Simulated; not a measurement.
The input, for the program:

```yaml
crystal:
  periodic: [false, false, false]
  atoms:
    - {symbol: Ta, position_ang: [0.000000, 0.000000, 1.406533]}
    - {symbol: O, position_ang: [0.000000, 0.000000, -0.226467]}
    - {symbol: H, position_ang: [0.000000, 0.000000, -1.180067]}
basis:
  gaussian: {orbitals: def2-mTZVP}
magnetization: {spin_polarized: false}
correlation: {method: mp2, electrons: all}
output: {forces: true}
```

```sh
$ dft run in.yaml --threads 1 --pin off --events-out ev --progress --plain --max-ram 2393MiB
```

Log:

```
682 factors; integrals over basis functions are off by at most 1.1e-3 eV
mean field evaluation 1: about -3581.7701 eV, gradient 3.6e1 eV
mean field evaluation 2: about -3581.7747 eV, gradient 3.6e1 eV
mean field evaluation 4: about -3584.0488 eV, gradient 2.7e0 eV
mean field evaluation 8: about -3584.0894 eV, gradient 2.0e-1 eV
mean field evaluation 16: about -3573.2913 eV, gradient 1.5e1 eV
mean field evaluation 32: about -3584.0897 eV, gradient 4.6e-6 eV
mean field evaluation 64: about -3579.3043 eV, gradient 4.4e0 eV
mean field -3584.08973626 eV, -131.7128684241 hartree, gradient 3.9e-6 eV, S^2 0.000000; 6 other end points of the search recorded, 0 dependent functions left out; unrestricted orbitals would lower it
reference -3584.08973626 eV, -131.7128684241 hartree; 11, 11 occupied and 52, 52 virtual orbitals, 682 factors
second order -12.19806137 eV of doubles, -0.00000000 eV of singles
the calculation of the forces begins
Total energy: -3596.28779762 eV, -132.1611389112 hartree
Atom 0 at     0.000000     0.000000     1.406533 Å, force    -0.000000    -0.000000    10.942731 eV/Å
Atom 1 at     0.000000     0.000000    -0.226467 Å, force     0.000000     0.000000   -10.082584 eV/Å
Atom 2 at     0.000000     0.000000    -1.180067 Å, force     0.000000     0.000000    -0.860147 eV/Å
Dipole moment:    -0.000000    -0.000000    -0.390796 e Å
```

Forces (eV/Å):
```
Ta    0.000   0.000  10.943
O     0.000   0.000 -10.083
H     0.000   0.000  -0.860
```

Ran on 1 thread of Intel Xeon 6975P-C, shared host: 1.3 s wall, 0.16 GiB peak host memory.
